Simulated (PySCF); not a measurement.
An unknown is described by computed data only.

Elements present: C, H and O. Monoisotopic mass: 108.0575 u.

| Property | Result |
| --- | --- |
| 13C NMR | chemical shifts (computed TMS as zero) by class: 156.1 (1 C), 154.8 (1 C), 151.8 (1 C), 148.5 (1 C), 119.3 (1 C), 101.0 (1 C), 65.9 (1 C) ppm [GIAO PBE0/pcSseg-1] |
| Rotational structure | rotational constants A, B, C: 4.764, 1.133, 0.952 GHz [GFN2-xTB] |
| Dipole | 2.01 D [PBE0/pcSseg-1] |
| 1H NMR | chemical shifts (computed TMS as zero) by class: 7.32 (1 H), 7.16 (1 H), 5.67 (1 H), 5.08 (1 H), 5.01 (1 H), 4.59 (2 H), 0.24 (1 H) ppm [GIAO PBE0/pcSseg-1] |
| NMR, other nuclei | isotropic shieldings of nuclei other than C and H, by class: 292 (1 O) ppm [GIAO PBE0/pcSseg-1] |

The electronic properties come from PySCF, for the isolated species, density fitting. Levels stand in brackets. One conformer (not necessarily the lowest) at the GFN2-xTB geometry, without solvent, vibrations or thermal averaging. NMR values are class means; diastereotopic atoms form classes of their own.

Question: Which formula fits the mass and the elements?

Answer: C7H8O (calculated 108.0575). No other formula that holds each of these elements comes within 0.0003 u with a fitting electron parity and a possible valence count.

Question: What is the compound? Reason from the data.

Answer: Numbering: `[CH2:1]=[C:2]1[CH:3]=[CH:4]/[C:5]1=[CH:6]\[CH2:7][OH:8]`. Its formula, C7H8O, gives 4 degrees of unsaturation: 1 ring and 3 π bonds in the structure found. 7 carbons fall into 7 classes; from least to most shielded: fully substituted alkene carbon [C2] (156.1 ppm), alkene CH carbon [C3] (154.8 ppm), alkene CH carbon [C4] (151.8 ppm), fully substituted alkene carbon [C5] (148.5 ppm), alkene CH carbon [C6] (119.3 ppm), terminal =CH2 carbon [C1] (101.0 ppm), carbinol carbon (C–OH) [C7] (65.9 ppm). Hydrogen classes from least to most shielded: 1 H on an alkene CH carbon, C4 (7.32 ppm), 1 H on an alkene CH carbon, C3 (7.16 ppm), 1 H on an alkene CH carbon, C6 (5.67 ppm), 1 H on a terminal =CH2 carbon, C1 (5.08 ppm), 1 H on a terminal =CH2 carbon, C1 (5.01 ppm), 2 H on a carbinol carbon (C–OH), C7 (4.59 ppm), 1 H on an alcohol oxygen, O8 (0.24 ppm). The other shieldings belong to: 292 ppm, alcohol oxygen [O8]. The optimised geometry has point group C1 and is an asymmetric top. Structure: `C=C1C=C/C1=C\CO`. Computed isomers that give other values at the same levels: `COc1ccccc1` (13C chemical shifts (computed TMS as zero) by class: 166.9 (1 C), 134.9 (2 C), 125.2 (1 C), 117.9 (2 C), 55.6 (1 C) ppm); `O=CC#CC1CCC1` (13C chemical shifts (computed TMS as zero) by class: 181.2 (1 C), 110.2 (1 C), 88.5 (1 C), 28.9 (2 C), 23.5 (1 C), 18.1 (1 C) ppm); `OC[C@@]12C=C[C@H]3[C@@H]1[C@H]32` (smallest rotational constant: 1.518 GHz; this holds for the one conformer computed). The assignments are read from this structure; whether some other isomer fits the data as well wasn't checked.

Shape of the structure used: `[CH2:1]=[C:2]1[CH:3]=[CH:4]/[C:5]1=[CH:6]\[CH2:7][OH:8]`: C5–C6–C7–O8 132°, H–O8–C7–C6 -57°.

Run times: 4 timed runs behind this (inputs of 16 atoms) needed 30 to 52 s of wall time each, on one thread of Arm Neoverse V1 (where recorded). Some hosts were shared, so the times are rough.
